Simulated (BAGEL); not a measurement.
# C3H3ClS (SMILES S=C=CCCl) at HF/STO-3G (density fitting with qzvpp-jkfit)

Aim: the energy change on altering one bond length of C3H3ClS at HF/STO-3G (density fitting with qzvpp-jkfit), from 2 runs. 

Program for the calculation: BAGEL 1.2.2.

21 further runs of the same task are left out: 1 that didn't finish, 20 set aside as unsound or not needed.

## Step 1: The structure to begin with

The species is C3H3ClS (8 atoms), meant as a singlet with charge 0. SMILES: `S=C=CCCl`. The coordinates come from a GFN2-xTB relaxation. This is one conformer, not always the lowest.

Bond lengths: S1–C2 1.553 Å, C2–C3 1.302 Å, C3–C4 1.488 Å, C4–Cl5 1.811 Å, C3–H6 1.081 Å, C4–H7 1.089 Å, C4–H8 1.088 Å. Angles: S1–C2–C3 177.7°, C2–C3–C4 124.1°, C3–C4–Cl5 110.4°, C2–C3–H6 118.7°, C4–C3–H6 116.9°, C3–C4–H7 111.4°, C3–C4–H8 111.8°, Cl5–C4–H7 105.7°, Cl5–C4–H8 106.3°, H7–C4–H8 110.9°.

## Step 2: A single-point energy at HF/STO-3G (density fitting with qzvpp-jkfit)

Input file job.json:

```json
{ "bagel": [

{
  "title": "molecule",
  "basis": "sto-3g",
  "df_basis": "qzvpp-jkfit",
  "angstrom": true,
  "geometry": [
    { "atom": "S", "xyz": [      -2.427770,      -1.164600,       1.338940 ] },
    { "atom": "C", "xyz": [      -1.108370,      -0.446430,       0.945130 ] },
    { "atom": "C", "xyz": [      -0.028500,       0.201500,       0.613300 ] },
    { "atom": "C", "xyz": [       0.489470,       0.303210,      -0.777660 ] },
    { "atom": "Cl", "xyz": [       1.863370,      -0.850820,      -1.026300 ] },
    { "atom": "H", "xyz": [       0.584470,       0.625690,       1.396680 ] },
    { "atom": "H", "xyz": [       0.896010,       1.292940,      -0.977870 ] },
    { "atom": "H", "xyz": [      -0.268690,       0.038510,      -1.512220 ] }
  ]
},

{
  "title": "hf"
},

{
  "title": "print",
  "file": "orbitals.molden",
  "orbitals": true
}

]}
```

The run is started by

```console
$ BAGEL_NUM_THREADS=1 BAGEL job.json > job.out
```

What it wrote:

```text
* using 1 threads per process

  ===============================================================
  ===============================================================

  *** Geometry ***

  { "atom" : "S", "xyz" : [     -4.587820,     -2.200775,      2.530230 ] },
  { "atom" : "C", "xyz" : [     -2.094516,     -0.843630,      1.786037 ] },
  { "atom" : "C", "xyz" : [     -0.053857,      0.380780,      1.158969 ] },
  { "atom" : "C", "xyz" : [      0.924964,      0.572984,     -1.469564 ] },
  { "atom" : "Cl", "xyz" : [      3.521259,     -1.607817,     -1.939426 ] },
  { "atom" : "H", "xyz" : [      1.104488,      1.182383,      2.639343 ] },
  { "atom" : "H", "xyz" : [      1.693214,      2.443302,     -1.847906 ] },
  { "atom" : "H", "xyz" : [     -0.507751,      0.072773,     -2.857682 ] },

  Number of auxiliary basis functions:      535

  Since a DF basis is specified, we compute 2- and 3-index integrals:
    o Being stored without compression. Storage requirement is 0.006 GB

  Number of basis functions:       36
  Number of electrons      :       54

    * METHOD: MOLECULE                             0.23

  *** RHF ***

  === Nuclear Repulsion ===
   227.2925200914

      * DIIS with orbital gradients will be used.

  === RHF iteration (sto-3g) ===
      0       -961.51804509          0.01480481           0.04
      1       -961.58775839          0.01063197           0.03
      2       -961.63004427          0.00170164           0.03
      3       -961.63187656          0.00054785           0.03
      4       -961.63219530          0.00018190           0.03
      5       -961.63224889          0.00008510           0.03
      6       -961.63225691          0.00003608           0.03
      7       -961.63225828          0.00001129           0.03
      8       -961.63225848          0.00000442           0.03
      9       -961.63225851          0.00000270           0.03
     10       -961.63225852          0.00000143           0.03
     11       -961.63225853          0.00000076           0.03
     12       -961.63225853          0.00000029           0.03
     13       -961.63225853          0.00000012           0.03
     14       -961.63225853          0.00000006           0.03
     15       -961.63225853          0.00000003           0.03
     16       -961.63225853          0.00000001           0.03
     17       -961.63225853          0.00000001           0.03
    * SCF iteration converged.

    * Permanent dipole moment:
           (    0.774320,    -0.576337,    -0.233052) a.u.

    * METHOD: HF                                   0.68

    * METHOD: PRINT                                0.00

  ===============================================================
```

Run time: 1 s. Hardware: 1 thread of Arm Neoverse V1, shared host.

## Step 3: The distorted shape

Input file input.json:

```json
{ "bagel" : [

{
  "title" : "molecule",
  "basis" : "sto-3g",
  "df_basis" : "qzvpp-jkfit",
  "angstrom" : true,
  "geometry" : [
    { "atom" : "S", "xyz" : [   -2.048681,   -1.032247,    1.706229 ] },
    { "atom" : "C", "xyz" : [   -0.729281,   -0.314077,    1.312419 ] },
    { "atom" : "C", "xyz" : [    0.350589,    0.333853,    0.980589 ] },
    { "atom" : "C", "xyz" : [    0.868559,    0.435563,   -0.410371 ] },
    { "atom" : "Cl", "xyz" : [    2.242459,   -0.718467,   -0.659011 ] },
    { "atom" : "H", "xyz" : [    0.963559,    0.758043,    1.763969 ] },
    { "atom" : "H", "xyz" : [    1.275099,    1.425293,   -0.610581 ] },
    { "atom" : "H", "xyz" : [   -0.268690,    0.038510,   -1.512220 ] }
  ]
},
{
  "title" : "hf"
},
{
  "title" : "print",
  "file" : "orbitals.molden",
  "orbitals" : true
}

]}
```

The run is started by

```console
$ BAGEL_NUM_THREADS=1 BAGEL input.json > input.out
```

What it wrote:

```text
* using 1 threads per process

  ===============================================================
  ===============================================================

  *** Geometry ***

  { "atom" : "S", "xyz" : [     -3.871446,     -1.950664,      3.224306 ] },
  { "atom" : "C", "xyz" : [     -1.378141,     -0.593520,      2.480112 ] },
  { "atom" : "C", "xyz" : [      0.662517,      0.630891,      1.853045 ] },
  { "atom" : "C", "xyz" : [      1.641339,      0.823095,     -0.775489 ] },
  { "atom" : "Cl", "xyz" : [      4.237633,     -1.357706,     -1.245350 ] },
  { "atom" : "H", "xyz" : [      1.820863,      1.432494,      3.333418 ] },
  { "atom" : "H", "xyz" : [      2.409588,      2.693413,     -1.153831 ] },
  { "atom" : "H", "xyz" : [     -0.507751,      0.072773,     -2.857682 ] },

  Number of auxiliary basis functions:      535

  Since a DF basis is specified, we compute 2- and 3-index integrals:
    o Being stored without compression. Storage requirement is 0.006 GB

  Number of basis functions:       36
  Number of electrons      :       54

    * METHOD: MOLECULE                             0.22

  *** RHF ***

  === Nuclear Repulsion ===
   225.3001145462

      * DIIS with orbital gradients will be used.

  === RHF iteration (sto-3g) ===
      0       -961.38219352          0.01652847           0.03
      1       -961.45454091          0.01231563           0.03
      2       -961.51050043          0.00180261           0.03
      3       -961.51245506          0.00068827           0.03
      4       -961.51283581          0.00020603           0.03
      5       -961.51289035          0.00011657           0.03
      6       -961.51290457          0.00005055           0.03
      7       -961.51290855          0.00001420           0.03
      8       -961.51290881          0.00000723           0.03
      9       -961.51290886          0.00000403           0.03
     10       -961.51290888          0.00000179           0.03
     11       -961.51290889          0.00000110           0.03
     12       -961.51290889          0.00000052           0.03
     13       -961.51290889          0.00000024           0.03
     14       -961.51290889          0.00000010           0.03
     15       -961.51290889          0.00000005           0.03
     16       -961.51290889          0.00000003           0.03
     17       -961.51290889          0.00000001           0.03
     18       -961.51290889          0.00000001           0.03
    * SCF iteration converged.

    * Permanent dipole moment:
           (    0.749831,    -0.566869,    -0.280756) a.u.

    * METHOD: HF                                   0.72

    * METHOD: PRINT                                0.00

  ===============================================================
```

Wall time 1.1 s (1 thread of Arm Neoverse V1, shared host).

## Step 4: What came out

Level: HF/STO-3G (density fitting with qzvpp-jkfit).

```
                                                         quantity          value
                                        first shape: total energy  -961.63226 Eh
                                       first shape: dipole moment         2.52 D
                                         first shape: HOMO energy       -6.45 eV
                                         first shape: LUMO energy        5.22 eV
                                       first shape: HOMO–LUMO gap       11.67 eV
                                    distorted shape: total energy  -961.51291 Eh
                                   distorted shape: dipole moment         2.49 D
                                     distorted shape: HOMO energy       -6.46 eV
                                     distorted shape: LUMO energy        5.22 eV
                                   distorted shape: HOMO–LUMO gap       11.68 eV
energy change with the C4–H8 bond stretched from 1.088 to 1.633 Å       3.248 eV
```

In words: With the C4–H8 bond stretched from 1.088 to 1.633 Å the energy rises by 3.25 eV (313 kJ/mol). The first shape isn't relaxed at this level, so the change isn't measured from a minimum. The minimal basis adds a large error of its own.
